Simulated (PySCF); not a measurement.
C2H4NP.
Bonds: N1–C2 (triple), C2–C3, C3–P4. Hydrogens: H5, H6 on C3; H7, H8 on P4.

Torsions of this conformer, `[N:1]#[C:2][CH2:3][PH2:4]`: H–P4–C3–C2 -47°, H–P4–C3–C2 47°.

The closed-shell ground state was solved at several levels (PySCF, density fitting, gas phase, non-relativistic). One conformer (not necessarily the lowest) at the PBE0-D3(BJ)/def2-SVP geometry, without solvent, vibrations or thermal averaging.

```tsv
level	basis functions	HOMO (eV)	LUMO (eV)	gap (eV)	dipole (D)
PBE0/pcSseg-1	95	-8.05	-0.23	7.82	3.01
B3LYP/pcSseg-2	207	-7.84	-0.76	7.08	3.30
```

Problem. What might PBE0/def2-SVPD (116 basis functions) give for the same quantities?

Solution. HOMO -8.03 eV, LUMO -0.36 eV, gap 7.67 eV, dipole 3.22 D.

Problem. Over all these levels, which gives the widest orbital gap and which the narrowest?

Solution. PBE0/pcSseg-1 (global hybrid, 25 % exact exchange) has the widest, 7.82 eV, and B3LYP/pcSseg-2 (global hybrid, 20 % exact exchange) the narrowest, 7.08 eV. Functional and basis both differ between the two, so the spread mixes both effects.

Problem. How far do the dipole and the HOMO energy spread over the levels?

Solution. The dipole runs from 3.01 to 3.30 D (mean 3.18 D) and the HOMO from -8.05 to -7.84 eV.

Wall time of the runs with 8 atoms in the input: PBE0/pcSseg-1 NMR shielding, 6.2 s; TDDFT PBE0/def2-SVPD, 11 s; B3LYP/pcSseg-2 NMR shielding, 14 s. They ran on one thread of Intel Xeon Platinum 8488C. Each time covers all that its run computed. The hosts were shared with other jobs, which can slow a run.
